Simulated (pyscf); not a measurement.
# Routes from H₃C–GaH–OH (SMILES [CH3][GaH][OH]) + H₂ (SMILES [H][H])

Candidate steps break at most two bonds and form at most two, but a saddle found can join other ends than those searched for: row 2, with three broken and three formed, came from a search for hydrogen exchange between H₃C–GaH₂ and H₂O. Each was searched with GFN2-xTB (tblite) first. Structures and frequencies: ωB97X-D3(BJ)/def2-SVP in PySCF. Energies: ωB97M-D3(BJ)/def2-TZVP, kcal/mol, from the separated reactants, singlet surface; ΔG‡ with ideal gas, 1 atm, RRHO with modes under 100 cm⁻¹ raised to 100, one conformer, R ln 2 for chiral ones without a mode under 150 cm⁻¹.

```
products                                                                  type    ΔE‡     ΔE  ΔG‡ 298 K  ΔG‡ 900 K  ν‡ (cm⁻¹)
--------------  --------------------------------------------------------------  -----  -----  ---------  ---------  ---------
H₃C–GaH₂ + H₂O       four-centre exchange (Ga–O, H–H broken, Ga–H, H–O formed)   22.4  +13.2       31.9       50.7      1288i
H₃C–GaH₂ + H₂O  multi-bond step (Ga–O, H–H, H–O broken, Ga–H, H–O, H–O formed)  106.2  +13.2      110.8      126.9      1917i
```

Row 1: On the product side the descent ends in an adduct with a Ga–O contact, 15.0 kcal/mol under the separated species and 22.8 kcal/mol under the saddle at ωB97X-D3(BJ)/def2-TZVP. Row 2: On the product side the descent ends in an adduct with a Ga–O contact, 14.6 kcal/mol under the separated species and 109.1 kcal/mol under the saddle at ωB97X-D3(BJ)/def2-TZVP. 

Plain bond fissions and candidates not yet searched are not listed, and one of them may be faster. Each barrier is that of the saddle found; lower ones may exist. Elements up to Kr have no core potential and no relativistic terms here.
